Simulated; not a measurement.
A nudged elastic band was laid between two geometries of AlH$_{4}$N (6 atoms, charge 0, multiplicity 1).

Method: RKS PBE-D4/def2-SVP.

| Item | Value |
| --- | --- |
| movable images | 9 |
| climbing image | yes |
| spring | 5.0 eV/Å² |
| optimiser | quadratic models (default) |
| start path | through a guess of the saddle point |
| force threshold | 0.03 eV/Å |
| iteration limit | 60 |
| end points | relaxed |

First end point:

```xyz
6
Properties=species:S:1:pos:R:3
Al 0.566 0.031 0.063
N 0.967 -0.035 1.801
H 0.288 -0.136 2.560
H 1.911 0.020 2.190
H 1.778 0.195 -0.964
H -0.975 -0.075 -0.343
```

Last end point:

```xyz
6
Properties=species:S:1:pos:R:3
Al -0.011 -0.037 -0.698
N 1.291 -0.079 1.140
H 0.925 -0.767 1.816
H 1.253 0.832 1.623
H 2.283 -0.302 0.983
H -1.206 0.354 0.442
```

**Question.** What changes between the two ends?

**Answer.** Bonds broken: Al1–H5. Bonds formed: N2–H5.

**Question.** Give the energies along the band, and the barrier.

**Answer.** The run converged. The highest image is number 4 of 0 to 10, 61.6 kcal/mol above the first end and 30.7 kcal/mol above the last; the last end lies 30.8 kcal/mol above the first. A vibrational analysis at the climbing image gives one clearly imaginary mode, 1289i cm⁻¹: a first-order saddle point. The orbitals stay closed-shell, which can raise the energy where a bond breaks towards radicals; this wasn't checked here.

```tsv
image	path coordinate (Å)	energy (kcal/mol)	Al1–H5 (Å)	N2–H5 (Å)
0	0.00	0.0	1.60	2.89
1	0.49	3.0	1.59	2.70
2	0.99	16.3	1.58	2.38
3	1.48	42.3	1.61	1.95
4	1.98	61.6	1.73	1.46
5	2.39	43.5	2.02	1.10
6	2.81	32.6	2.50	1.03
7	3.22	31.4	2.81	1.03
8	3.64	31.4	2.82	1.03
9	4.05	31.0	2.84	1.03
10	4.47	30.8	2.86	1.03
```

**Question.** What is the geometry of the highest image?

**Answer.** 
```xyz
6
Properties=species:S:1:pos:R:3
Al 0.383 0.527 -0.255
N 1.033 -0.016 1.492
H 0.650 -0.622 2.245
H 1.863 0.471 1.857
H 1.768 -0.370 0.279
H -1.162 0.010 -0.312
```

**Question.** What are the harmonic wavenumbers there?

**Answer.** 1289i, 394, 475, 567, 708, 750, 1096, 1458, 1539, 1741, 3279, 3491 cm⁻¹.

Run time: 2.2 min on 1 thread of Arm Neoverse V1, on a shared host, peak memory 0.1 GiB.
